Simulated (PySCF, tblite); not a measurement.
Isomers of C4H9OP. Level: GFN2-xTB in tblite, geometry and Hessian alike; calculated harmonic values, unscaled, isolated species. This tight-binding method is rough: wavenumbers can miss measured ones by several per cent, in bad cases by 10 to 20. Modes of hydrogen on phosphorus can be 10 to 20 % off. One conformer each.

Electronic energies: PBE0/pcSseg-1 single points on the GFN2-xTB geometries (PySCF, gas phase).

```csv
SMILES,"electronic energy, lowest = 0 (kcal/mol)"
C=CC[P@H](C)=O,0.0
COC1CPC1,19.4
C[C@@H]1C[P@]1(C)=O,3.0
OCPC1CC1,26.4
```

Question: How do GFN2-xTB zero-point energies change the relative energies?

Answer: 
```json
{"SMILES": "C=CC[P@H](C)=O", "ZPE (kcal/mol)": "74.5", "of it from modes above 1550 cm⁻¹": "40.3", "electronic (kcal/mol)": "0.0", "with ZPE, lowest = 0 (kcal/mol)": "0.0", "lowest mode (cm⁻¹)": "56", "rings": "0"}
{"SMILES": "C[C@@H]1C[P@]1(C)=O", "ZPE (kcal/mol)": "76.3", "of it from modes above 1550 cm⁻¹": "39.0", "electronic (kcal/mol)": "3.0", "with ZPE, lowest = 0 (kcal/mol)": "4.9", "lowest mode (cm⁻¹)": "132", "rings": "1"}
{"SMILES": "COC1CPC1", "ZPE (kcal/mol)": "76.2", "of it from modes above 1550 cm⁻¹": "37.0", "electronic (kcal/mol)": "19.4", "with ZPE, lowest = 0 (kcal/mol)": "21.1", "lowest mode (cm⁻¹)": "91", "rings": "1"}
{"SMILES": "OCPC1CC1", "ZPE (kcal/mol)": "75.6", "of it from modes above 1550 cm⁻¹": "38.5", "electronic (kcal/mol)": "26.4", "with ZPE, lowest = 0 (kcal/mol)": "27.6", "lowest mode (cm⁻¹)": "40", "rings": "1"}
```

The zero-point energies span 1.8 kcal/mol, from `C=CC[P@H](C)=O` to `C[C@@H]1C[P@]1(C)=O`. The order is unchanged.

Question: And how do the electronic energies of GFN2-xTB itself compare?

Answer: `C=CC[P@H](C)=O` 0.0; `C[C@@H]1C[P@]1(C)=O` 9.9; `COC1CPC1` 27.3; `OCPC1CC1` 39.6 kcal/mol, lowest = 0. Against the energies above, taken from the same isomer `C=CC[P@H](C)=O`, the largest difference is 13.2 kcal/mol.

Question: What do entropy and thermal enthalpy add at 298.15 K and 1 bar (rigid rotor, harmonic oscillator, one conformer each)?

Answer: 
| SMILES | point group | symmetry number | S (cal/(mol K)) | H − H(0) (kcal/mol) | ZPE + H − H(0) − TS (kcal/mol) |
| --- | --- | --- | --- | --- | --- |
| C=CC[P@H](C)=O | C1 | 1 | 89.1 | 5.77 | 53.7 |
| C[C@@H]1C[P@]1(C)=O | C1 | 1 | 85.1 | 5.52 | 56.5 |
| COC1CPC1 | C1 | 1 | 82.4 | 4.97 | 56.7 |
| OCPC1CC1 | C1 | 1 | 87.3 | 5.42 | 55.0 |

Wall-clock times with 15 atoms in the input, where recorded: PBE0/pcSseg-1 NMR shielding in PySCF (4 runs), 18 to 48 s each. They ran on one thread of Arm Neoverse V1 or Arm Neoverse V2 (where recorded). Some hosts were shared, so the times are rough.
